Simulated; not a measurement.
Job for the program: U-r2SCAN/cc-pVTZ on CH4 (SMILES C), a point of a bond scan (R = 2.941 Å).

Input:
```yaml
crystal:
  periodic: [false, false, false]
  atoms:
    - {symbol: C, position_ang: [0.00000000, 0.00000000, 0.00000000]}
    - {symbol: H, position_ang: [-1.91706110, -0.73821696, -2.10435999]}
    - {symbol: H, position_ang: [0.12630460, 1.08176828, 0.01282702]}
    - {symbol: H, position_ang: [-0.37572555, -0.33314761, 0.96653142]}
    - {symbol: H, position_ang: [0.95944358, -0.47520698, -0.19996584]}
basis:
  gaussian:
    orbitals: cc-pVTZ
hamiltonian:
  xc: {name: r2SCAN}
magnetization: {spin_polarized: true, initial_magnetization: 0}
```

It printed:

```
WARN dft: RAYON_NUM_THREADS=2 ignored (pool sized by the plan → 2); use --threads N
Functional definition: r2SCAN
integrals: 0.01 GiB planned
404 factors; their error is unknown
mean field: 0.20 GiB planned
mean field evaluation 1: about -1079.2536 eV, gradient 4.6e1 eV
mean field evaluation 2: about -1061.8679 eV, gradient 6.2e1 eV
mean field evaluation 4: about -1095.9874 eV, gradient 2.3e0 eV
mean field evaluation 8: about -1096.0389 eV, gradient 5.8e-2 eV
mean field evaluation 16: about -1096.0299 eV, gradient 7.0e-5 eV
mean field evaluation 32: about -1097.2251 eV, gradient 7.7e-1 eV
mean field -1097.22143547 eV, -40.3221440303 hartree, gradient 6.0e-5 eV, S^2 0.914665; 3 other end points of the search recorded, 0 dependent functions left out
reference -1097.22144741 eV, -40.3221444687 hartree; 5, 5 occupied and 81, 81 virtual orbitals, 404 factors
Total energy: -1097.22144741 eV, -40.3221444687 hartree
```

The run converged. Its determinant has ⟨S²⟩ = 0.91, a mixture of spin states.

Cost: about 2.1 core-seconds (a rough figure).
